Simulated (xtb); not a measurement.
xtb input:

```bash
xtb mol.xyz --gfn 2 --sp --chrg 0 --uhf 1
```
mol.xyz:
```
9

C      1.20714507    -0.43893973    -0.00256418
C      0.11798946     0.57141053     0.00482199
N     -1.24139525    -0.02687100    -0.00131228
H      1.53582640    -0.90177310     0.91941065
H      1.53745215    -0.88648962    -0.93147757
H      0.18297362     1.22496543    -0.86746879
H      0.18143178     1.21047070     0.88789918
H     -1.35007526    -0.63365410     0.80545776
H     -1.34864912    -0.62024710    -0.81818214
```

Q: Which total energy does the run end on?

A: -10.15382 Eh (GFN2-xTB).
